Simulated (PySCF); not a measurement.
Molecule: `InChI=1S/C4H7FO/c1-4(5)3-6-2/h1,3H2,2H3`.

Bonds (- single, = double, # triple, : aromatic): C1=C2, C2-F3, C2-C4, C4-O5, O5-C6. C1 carries H7, H8; C4 carries H9, H10; C6 carries H11, H12, H13. H7 is cis to F3; H8 is trans to F3.

Frames of a GFN2-xTB Langevin trajectory at 400 K; GIAO PBE0/pcSseg-1 shieldings in PySCF 2.14, gas phase, non-relativistic; equivalent atoms averaged within each frame.

References, each an isolated molecule treated in the same way: $^{13}$C (σref 186.93) and $^{1}$H (σref 31.72) vs TMS; CFCl3 for $^{19}$F (σref 170.95); $^{17}$O (σref 336.08) against H2O. The references are static minima.

Q: How do the shifts (ppm) fluctuate along the trajectory?

A: 
```
         time (fs)     C2     C1    C4    C6     F3    O5    H8    H7  H9/H10  H11/H12/H13
               250  189.6  113.7  82.9  61.0  -67.6  26.1  6.86  6.21    6.14         3.36
               425  178.5  102.6  74.7  60.1  -87.9  11.2  4.45  6.58    5.47         3.69
               625  172.4   92.7  79.9  66.1  -99.8  17.1  3.78  5.40    4.53         4.79
               800  183.3  102.8  77.8  59.2  -92.6  34.3  6.47  4.91    3.28         3.43
              1000  185.1  101.1  66.9  62.3  -67.5  12.6  5.21  5.61    3.93         3.41
    mean of frames  181.8  102.6  76.5  61.7  -83.1  20.3  5.36  5.74    4.67         3.74
standard deviation    6.6    7.5   6.1   2.7   14.8   9.8  1.31  0.66    1.15         0.60
```

5 frames give an uncertainty of the mean of about the standard deviation over 2.2 at best, since frames this close in time may not be independent; classical motion lacks zero-point vibration, and the reference would need the same averaging.

Time and hardware: 5 timed runs behind this (PBE0/pcSseg-1 NMR shielding; inputs of 13 atoms) took 29 to 30 s of wall time each (median 29 s), on one thread (processor not recorded).
